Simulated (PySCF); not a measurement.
# SiH2Cl (chlorosilyl radical): U-r2SCAN/STO-3G

What is the vertical ionisation energy of SiH2Cl (chlorosilyl radical) at U-r2SCAN/STO-3G? The job is set up through a Python script.

The calculation is run with PySCF 2.14.0.

9 further runs of the same task are left out: 9 set aside as unsound or not needed.

**1. The system as given**

The species is SiH2Cl (4 atoms), meant as a doublet with charge 0. As SMILES, `[SiH2]Cl`. Geometry: relaxed at GFN2-xTB.

Bond lengths: Si1–Cl2 2.022 Å, Si1–H3 1.451 Å, Si1–H4 1.451 Å. Angles: Cl2–Si1–H3 110.3°, Cl2–Si1–H4 110.2°, H3–Si1–H4 114.9°.

**2. The energy at U-r2SCAN/STO-3G**

geometry.xyz

```xyz
4
ClH2Si
Si    -0.283580     0.237700     0.131590
Cl     1.597690    -0.059610     0.811090
H     -1.065000    -0.978280     0.263310
H     -0.249110     0.800200    -1.205980
```

input.py

```python
from pyscf import gto, dft

mol = gto.M(
    atom='geometry.xyz',
    verbose=3,
    spin=1,
    basis='sto-3g',
    max_memory=1860,
)

calc0 = dft.UKS(mol, xc='r2scan')
calc0.conv_tol = 1e-10
calc0.grids.level = 5
calc0.kernel()
if not calc0.converged:
    calc0 = calc0.newton().run(calc0.mo_coeff, calc0.mo_occ)

e_final = calc0.e_tot
print('Final energy', e_final)
```

Started as:

```sh
$ OMP_NUM_THREADS=1 python input.py
```

Output:

```text
converged SCF energy = -742.467089400644  <S^2> = 0.750965  2S+1 = 2.0009648
Final energy -742.4670894006439
```

Run time: 4.8 s. Hardware: 1 thread of Arm Neoverse V2, shared host; peak memory 0.22 GiB.

**3. The singlet cation, same level**

calc.py

```python
from pyscf import gto, dft

mol = gto.M(
    atom='''
Si    -0.535889     0.449188     0.248669
Cl     3.019197    -0.112647     1.532738
H     -2.012558    -1.848681     0.497584
H     -0.470750     1.512159    -2.278972
''',
    max_memory=1860,
    basis='sto-3g',
    charge=1,
    spin=0,
    verbose=3,
    unit='bohr',
)

calc0 = dft.RKS(mol)
calc0.xc = 'r2scan'
calc0.conv_tol = 1e-10
calc0.grids.level = 5
calc0.kernel()
if not calc0.converged:
    calc0 = calc0.newton().run(calc0.mo_coeff, calc0.mo_occ)

e_tot = calc0.e_tot
print('Final energy', e_tot)
```

Started as:

```sh
$ OMP_NUM_THREADS=1 python calc.py
```

Output:

```text
converged SCF energy = -742.213372359316
Final energy -742.2133723593159
```

Wall time 2.9 s (1 thread of Arm Neoverse V2, shared host); peak memory 0.2 GiB.

**4. What came out**

Level: U-r2SCAN/STO-3G.

| quantity | value |
| --- | --- |
| doublet SiH2Cl: total energy | -742.46709 Eh |
| doublet SiH2Cl: dipole moment | 2.42 D |
| doublet SiH2Cl: HOMO energy (highest over α and β) | -2.81 eV |
| doublet SiH2Cl: LUMO energy (lowest over α and β) | 0.11 eV |
| doublet SiH2Cl: ⟨S²⟩ | 0.751 |
| singlet cation: total energy | -742.21337 Eh |
| singlet cation: HOMO energy | -13.56 eV |
| singlet cation: LUMO energy | -10.69 eV |
| singlet cation: HOMO–LUMO gap | 2.87 eV |
| vertical ionisation energy (to the singlet cation) | 6.904 eV |

Removing an electron at fixed nuclei costs 6.90 eV (666 kJ/mol). Only the singlet of the ionised species was computed; a triplet could lie lower. In a minimal basis such a difference can be off by several eV, whatever the method. Mulliken charges (singlet cation) run from -0.02 on Cl2 to +0.93 on Si1.
